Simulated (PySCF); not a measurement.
Compound: C5H6N (doublet state).
Numbering: `[CH2:1]=[C:2]/[CH:3]=[CH:4]/[N:5]=[CH2:6]` (hydrogens: H7, H8 on C1; H9 on C3; H10 on C4; H11, H12 on C6)

Structure used (GFN2-xTB), in Å, numbered top down from 1:
```xyz
12
C5H6N angstrom
C      2.861    0.373   -0.046
C      1.581    0.348    0.113
C      0.268    0.314    0.257
C     -0.513   -0.867    0.156
N     -1.807   -0.944    0.386
C     -2.713   -0.049    0.257
H      3.319    0.542   -1.010
H      3.545    0.234    0.780
H     -0.259    1.233    0.488
H     -0.013   -1.810   -0.018
H     -2.585    0.875   -0.304
H     -3.683   -0.250    0.680
```

The hyperfine couplings belong to this conformer and change with its torsions.

Computed, not measured: UKS B3LYP, pcH-1 on C H N, non-relativistic, mean-field spin-orbit, GIAO (PySCF). The structure is a single GFN2-xTB conformer in the gas phase; no vibrational or solvent corrections. Couplings are sensitive to structure, and on GFN2-xTB geometries they can be far from those on DFT ones. The frame is twisted about the C4–N5 bond at this geometry (dihedral C3–C4–N5–C6 = 29°); couplings at other torsion angles weren't computed. Stability of the SCF solution: not tested. ⟨S²⟩ is 0.777 where a pure state has 0.75.

Principal values of hyperfine tensors in MHz (contact and dipolar terms together), for some of the nuclei:

```json
{"atom": "H8", "isotope": "1H", "A1": "63.42", "A2": "64.60", "A3": "69.34"}
{"atom": "H7", "isotope": "1H", "A1": "62.85", "A2": "64.00", "A3": "68.71"}
{"atom": "C6", "isotope": "13C", "A1": "18.38", "A2": "20.19", "A3": "124.93"}
{"atom": "C4", "isotope": "13C", "A1": "11.62", "A2": "12.86", "A3": "136.30"}
{"atom": "C3", "isotope": "13C", "A1": "-55.49", "A2": "-26.59", "A3": "-22.72"}
{"atom": "C2", "isotope": "13C", "A1": "-2.03", "A2": "5.50", "A3": "86.09"}
{"atom": "H12", "isotope": "1H", "A1": "-43.11", "A2": "-28.47", "A3": "-7.04"}
{"atom": "C1", "isotope": "13C", "A1": "-29.22", "A2": "-22.57", "A3": "-19.64"}
```

**Question.** Give the isotropic coupling of each nucleus in MHz and in mT (g = 2.0022), and the anisotropic part.

**Answer.** a_iso = (A1 + A2 + A3)/3, Ti = Ai − a_iso; 1 mT corresponds to 28.023 MHz.

| atom | a_iso (MHz) | a_iso (mT) | T1 | T2 | T3 |
| --- | --- | --- | --- | --- | --- |
| H8 | 65.79 | 2.348 | -2.37 | -1.19 | 3.55 |
| H7 | 65.19 | 2.326 | -2.33 | -1.19 | 3.52 |
| C6 | 54.50 | 1.945 | -36.12 | -34.31 | 70.43 |
| C4 | 53.59 | 1.912 | -41.97 | -40.73 | 82.71 |
| C3 | -34.94 | -1.247 | -20.55 | 8.34 | 12.21 |
| C2 | 29.85 | 1.065 | -31.89 | -24.35 | 56.24 |
| H12 | -26.21 | -0.935 | -16.90 | -2.26 | 19.17 |
| C1 | -23.81 | -0.850 | -5.41 | 1.24 | 4.17 |

**Question.** What spin density at the nucleus of H8 lies behind its contact coupling (g_N = 5.58569)?

**Answer.** a_FC = 800.24 MHz bohr³ × g_N × ρ(0)/(2S). With a_FC = 65.79 MHz and 2S = 1, ρ(0) = 0.01472 bohr⁻³. In magnitude that is 4.6 % of the 1/π = 0.318 of a free hydrogen atom.

**Question.** H10 (1H, g_N = 5.58569) isn't in the table. Its spin density at the nucleus is -0.005338 bohr⁻³. What is its contact coupling?

**Answer.** By the same relation, a_FC = -23.9 MHz. Its full tensor has the principal values -41.42, -27.27, -2.89 MHz.

**Question.** Name the largest traceless tensor T of the table and describe it.

**Answer.** C4: -42.0, -40.7, 82.7 MHz, axial, in the ratio −1:−1:+2, the form that spin in one p orbital centred on that nucleus gives.

**Question.** In a single crystal, with the field along each principal axis of the tensor of H8 in turn, what first-order splitting does this nucleus give (isotropic g, quadrupole terms neglected)?

**Answer.** 2 lines (I = 1/2), spaced by |A_i|/(g × 13.996): 2.26, 2.31, 2.47 mT along the axes of A1, A2 and A3.

The SMILES draws the unpaired electron on C2; the largest computed Mulliken spin population is on C4 (0.50 against 0.36).

Cost: the PySCF run behind this (12 atoms in its input) took 31 s of wall time on one thread of Arm Neoverse V2, with a peak memory of 0.71 GiB. The host was shared with other jobs.
